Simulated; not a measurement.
Input (B3LYP-D3(BJ)/def2-TZVP):

Input:
```yaml
crystal:
  periodic: [false, false, false]
  atoms:
    - {symbol: S, position_ang: [0.00049414, 0.06450114, 1.16622654]}
    - {symbol: C, position_ang: [-0.00143610, 1.37701627, 0.02005522]}
    - {symbol: C, position_ang: [0.00130320, -1.23742310, 0.00830037]}
    - {symbol: C, position_ang: [-0.00137378, 0.74802200, -1.22132953]}
    - {symbol: C, position_ang: [0.00011948, -0.68488477, -1.24455526]}
    - {symbol: H, position_ang: [0.00253092, -2.28684857, 0.26962575]}
    - {symbol: H, position_ang: [-0.00241967, 1.31834414, -2.14933417]}
    - {symbol: H, position_ang: [0.00030568, -1.27989620, -2.15474108]}
basis:
  gaussian:
    orbitals: def2-TZVP
hamiltonian:
  xc: b3lyp
  dispersion: d3bj
total_charge: -1
phonons: {temperatures: {t_min: 298.15, t_max: 298.15, t_step: 100}}
```

Output:

```
WARN dft: RAYON_NUM_THREADS=4 ignored (pool sized by the plan → 4); use --threads N
Functional definition: B3LYP
integrals: 0.09 GiB planned
1123 factors; their error is unknown
mean field: 0.88 GiB planned
mean field evaluation 1: about -15025.6320 eV, gradient 5.5e1 eV
mean field evaluation 2: about -15003.4670 eV, gradient 1.0e2 eV
mean field evaluation 4: about -15032.9679 eV, gradient 1.4e1 eV
mean field evaluation 8: about -15033.4513 eV, gradient 1.6e-1 eV
mean field evaluation 16: about -15033.4616 eV, gradient 7.2e-4 eV
mean field -15033.46157688 eV, -552.4695229041 hartree, gradient 4.2e-5 eV, S^2 0.000000; 0 other end points of the search recorded, 0 dependent functions left out
the calculation of the forces begins
reference -15033.46180988 eV, -552.4695314666 hartree; 22, 22 occupied and 157, 157 virtual orbitals, 1123 factors
these checks for a lower state are left out or cut short: stability, starts, cluster_reference, orbital_swaps, neighbouring_geometries, increment
integrals: 0.09 GiB planned
1123 factors; their error is unknown
mean field: 0.88 GiB planned
mean field -15033.46149765 eV, -552.4695199924 hartree, gradient 3.0e-6 eV, S^2 0.000000; 0 other end points of the search recorded, 0 dependent functions left out
the calculation of the forces begins
reference -15033.46173063 eV, -552.4695285544 hartree; 22, 22 occupied and 157, 157 virtual orbitals, 1123 factors
these checks for a lower state are left out or cut short: stability, starts, cluster_reference, orbital_swaps, neighbouring_geometries, increment
integrals: 0.09 GiB planned
1123 factors; their error is unknown
mean field: 0.88 GiB planned
mean field evaluation 32: about -15033.4615 eV, gradient 2.5e-4 eV
mean field -15033.46153823 eV, -552.4695214836 hartree, gradient 3.0e-6 eV, S^2 0.000000; 0 other end points of the search recorded, 0 dependent functions left out
the calculation of the forces begins
reference -15033.46177124 eV, -552.4695300467 hartree; 22, 22 occupied and 157, 157 virtual orbitals, 1123 factors
these checks for a lower state are left out or cut short: stability, starts, cluster_reference, orbital_swaps, neighbouring_geometries, increment
integrals: 0.09 GiB planned
1123 factors; their error is unknown
mean field: 0.88 GiB planned
mean field -15033.46145419 eV, -552.4695183954 hartree, gradient 3.0e-6 eV, S^2 0.000000; 0 other end points of the search recorded, 0 dependent functions left out
the calculation of the forces begins
reference -15033.46168721 eV, -552.4695269587 hartree; 22, 22 occupied and 157, 157 virtual orbitals, 1123 factors
these checks for a lower state are left out or cut short: stability, starts, cluster_reference, orbital_swaps, neighbouring_geometries, increment
integrals: 0.09 GiB planned
1123 factors; their error is unknown
mean field: 0.88 GiB planned
mean field -15033.46159809 eV, -552.4695236835 hartree, gradient 3.0e-6 eV, S^2 0.000000; 0 other end points of the search recorded, 0 dependent functions left out
the calculation of the forces begins
reference -15033.46183107 eV, -552.4695322455 hartree; 22, 22 occupied and 157, 157 virtual orbitals, 1123 factors
these checks for a lower state are left out or cut short: stability, starts, cluster_reference, orbital_swaps, neighbouring_geometries, increment
integrals: 0.09 GiB planned
1123 factors; their error is unknown
mean field: 0.88 GiB planned
mean field -15033.46147370 eV, -552.4695191124 hartree, gradient 3.0e-6 eV, S^2 0.000000; 0 other end points of the search recorded, 0 dependent functions left out
the calculation of the forces begins
reference -15033.46170666 eV, -552.4695276733 hartree; 22, 22 occupied and 157, 157 virtual orbitals, 1123 factors
these checks for a lower state are left out or cut short: stability, starts, cluster_reference, orbital_swaps, neighbouring_geometries, increment
[...]
these checks for a lower state are left out or cut short: stability, starts, cluster_reference, orbital_swaps, neighbouring_geometries, increment
integrals: 0.09 GiB planned
1123 factors; their error is unknown
mean field: 0.88 GiB planned
mean field evaluation 160: about -15033.4615 eV, gradient 2.5e-4 eV
mean field -15033.46148553 eV, -552.4695195471 hartree, gradient 3.0e-6 eV, S^2 0.000000; 0 other end points of the search recorded, 0 dependent functions left out
the calculation of the forces begins
reference -15033.46171851 eV, -552.4695281090 hartree; 22, 22 occupied and 157, 157 virtual orbitals, 1123 factors
these checks for a lower state are left out or cut short: stability, starts, cluster_reference, orbital_swaps, neighbouring_geometries, increment
integrals: 0.09 GiB planned
1123 factors; their error is unknown
mean field: 0.88 GiB planned
mean field -15033.46140866 eV, -552.4695167221 hartree, gradient 3.0e-6 eV, S^2 0.000000; 0 other end points of the search recorded, 0 dependent functions left out
the calculation of the forces begins
reference -15033.46164167 eV, -552.4695252853 hartree; 22, 22 occupied and 157, 157 virtual orbitals, 1123 factors
these checks for a lower state are left out or cut short: stability, starts, cluster_reference, orbital_swaps, neighbouring_geometries, increment
integrals: 0.09 GiB planned
1123 factors; their error is unknown
mean field: 0.88 GiB planned
mean field -15033.46150604 eV, -552.4695203008 hartree, gradient 3.0e-6 eV, S^2 0.000000; 0 other end points of the search recorded, 0 dependent functions left out
the calculation of the forces begins
reference -15033.46173906 eV, -552.4695288642 hartree; 22, 22 occupied and 157, 157 virtual orbitals, 1123 factors
these checks for a lower state are left out or cut short: stability, starts, cluster_reference, orbital_swaps, neighbouring_geometries, increment
integrals: 0.09 GiB planned
1123 factors; their error is unknown
mean field: 0.88 GiB planned
mean field -15033.46144345 eV, -552.4695180007 hartree, gradient 3.0e-6 eV, S^2 0.000000; 0 other end points of the search recorded, 0 dependent functions left out
the calculation of the forces begins
reference -15033.46167643 eV, -552.4695265624 hartree; 22, 22 occupied and 157, 157 virtual orbitals, 1123 factors
these checks for a lower state are left out or cut short: stability, starts, cluster_reference, orbital_swaps, neighbouring_geometries, increment
integrals: 0.09 GiB planned
1123 factors; their error is unknown
mean field: 0.88 GiB planned
mean field evaluation 192: about -15033.4616 eV, gradient 2.6e-6 eV
mean field -15033.46157020 eV, -552.4695226586 hartree, gradient 3.0e-6 eV, S^2 0.000000; 0 other end points of the search recorded, 0 dependent functions left out
the calculation of the forces begins
reference -15033.46180320 eV, -552.4695312213 hartree; 22, 22 occupied and 157, 157 virtual orbitals, 1123 factors
these checks for a lower state are left out or cut short: stability, starts, cluster_reference, orbital_swaps, neighbouring_geometries, increment
integrals: 0.09 GiB planned
1123 factors; their error is unknown
mean field: 0.88 GiB planned
mean field -15033.46156025 eV, -552.4695222929 hartree, gradient 3.0e-6 eV, S^2 0.000000; 0 other end points of the search recorded, 0 dependent functions left out
the calculation of the forces begins
reference -15033.46179324 eV, -552.4695308552 hartree; 22, 22 occupied and 157, 157 virtual orbitals, 1123 factors
these checks for a lower state are left out or cut short: stability, starts, cluster_reference, orbital_swaps, neighbouring_geometries, increment
integrals: 0.09 GiB planned
1123 factors; their error is unknown
mean field: 0.88 GiB planned
mean field -15033.46151792 eV, -552.4695207374 hartree, gradient 3.0e-6 eV, S^2 0.000000; 0 other end points of the search recorded, 0 dependent functions left out
the calculation of the forces begins
reference -15033.46175094 eV, -552.4695293006 hartree; 22, 22 occupied and 157, 157 virtual orbitals, 1123 factors
these checks for a lower state are left out or cut short: stability, starts, cluster_reference, orbital_swaps, neighbouring_geometries, increment
integrals: 0.09 GiB planned
1123 factors; their error is unknown
mean field: 0.88 GiB planned
mean field -15033.46155468 eV, -552.4695220883 hartree, gradient 3.0e-6 eV, S^2 0.000000; 0 other end points of the search recorded, 0 dependent functions left out
the calculation of the forces begins
reference -15033.46178766 eV, -552.4695306502 hartree; 22, 22 occupied and 157, 157 virtual orbitals, 1123 factors
these checks for a lower state are left out or cut short: stability, starts, cluster_reference, orbital_swaps, neighbouring_geometries, increment
integrals: 0.09 GiB planned
1123 factors; their error is unknown
mean field: 0.88 GiB planned
mean field -15033.46151877 eV, -552.4695207686 hartree, gradient 3.0e-6 eV, S^2 0.000000; 0 other end points of the search recorded, 0 dependent functions left out
the calculation of the forces begins
reference -15033.46175178 eV, -552.4695293316 hartree; 22, 22 occupied and 157, 157 virtual orbitals, 1123 factors
these checks for a lower state are left out or cut short: stability, starts, cluster_reference, orbital_swaps, neighbouring_geometries, increment
integrals: 0.09 GiB planned
1123 factors; their error is unknown
mean field: 0.88 GiB planned
mean field evaluation 224: about -15033.4527 eV, gradient 4.6e-1 eV
mean field -15033.46155118 eV, -552.4695219597 hartree, gradient 3.0e-6 eV, S^2 0.000000; 0 other end points of the search recorded, 0 dependent functions left out
the calculation of the forces begins
reference -15033.46178417 eV, -552.4695305218 hartree; 22, 22 occupied and 157, 157 virtual orbitals, 1123 factors
these checks for a lower state are left out or cut short: stability, starts, cluster_reference, orbital_swaps, neighbouring_geometries, increment
integrals: 0.09 GiB planned
1123 factors; their error is unknown
mean field: 0.88 GiB planned
mean field -15033.46155336 eV, -552.4695220398 hartree, gradient 3.0e-6 eV, S^2 0.000000; 0 other end points of the search recorded, 0 dependent functions left out
the calculation of the forces begins
reference -15033.46178634 eV, -552.4695306015 hartree; 22, 22 occupied and 157, 157 virtual orbitals, 1123 factors
these checks for a lower state are left out or cut short: stability, starts, cluster_reference, orbital_swaps, neighbouring_geometries, increment
integrals: 0.09 GiB planned
1123 factors; their error is unknown
mean field: 0.88 GiB planned
mean field -15033.46151861 eV, -552.4695207628 hartree, gradient 3.0e-6 eV, S^2 0.000000; 0 other end points of the search recorded, 0 dependent functions left out
the calculation of the forces begins
reference -15033.46175163 eV, -552.4695293262 hartree; 22, 22 occupied and 157, 157 virtual orbitals, 1123 factors
these checks for a lower state are left out or cut short: stability, starts, cluster_reference, orbital_swaps, neighbouring_geometries, increment
integrals: 0.09 GiB planned
1123 factors; their error is unknown
mean field: 0.88 GiB planned
mean field -15033.46151510 eV, -552.4695206339 hartree, gradient 3.0e-6 eV, S^2 0.000000; 0 other end points of the search recorded, 0 dependent functions left out
the calculation of the forces begins
reference -15033.46174810 eV, -552.4695291965 hartree; 22, 22 occupied and 157, 157 virtual orbitals, 1123 factors
these checks for a lower state are left out or cut short: stability, starts, cluster_reference, orbital_swaps, neighbouring_geometries, increment
integrals: 0.09 GiB planned
1123 factors; their error is unknown
mean field: 0.88 GiB planned
mean field evaluation 256: about -15033.4612 eV, gradient 4.7e-1 eV
mean field -15033.46155487 eV, -552.4695220954 hartree, gradient 3.0e-6 eV, S^2 0.000000; 0 other end points of the search recorded, 0 dependent functions left out
the calculation of the forces begins
reference -15033.46178787 eV, -552.4695306579 hartree; 22, 22 occupied and 157, 157 virtual orbitals, 1123 factors
Total energy: -15033.84166102 eV, -552.4834907386 hartree
Atom 0 at     0.000494     0.064501     1.166227 Å, force    -0.000000     0.000137    -0.000185 eV/Å
Atom 1 at    -0.001436     1.377016     0.020055 Å, force    -0.000000     0.000239     0.000462 eV/Å
Atom 2 at     0.001303    -1.237423     0.008300 Å, force     0.000000    -0.000415    -0.000113 eV/Å
Atom 3 at    -0.001374     0.748022    -1.221330 Å, force     0.000001    -0.000702    -0.000182 eV/Å
Atom 4 at     0.000119    -0.684885    -1.244555 Å, force     0.000000     0.000215     0.000733 eV/Å
Atom 5 at     0.002531    -2.286849     0.269626 Å, force    -0.000000     0.000356    -0.000133 eV/Å
Atom 6 at    -0.002420     1.318344    -2.149334 Å, force    -0.000000     0.000284    -0.000267 eV/Å
Atom 7 at     0.000306    -1.279896    -2.154741 Å, force    -0.000000    -0.000114    -0.000315 eV/Å
Dipole moment:     0.000818    -0.835821    -0.123619 e Å
Vibrations: 475.36 581.66 590.33 633.79 672.22 770.70 774.36 831.99 832.00 1023.80 1060.27 1196.16 1297.10 1366.49 1494.95 3078.15 3116.01 3184.05 cm⁻¹, zero-point energy 1.424541 eV
```
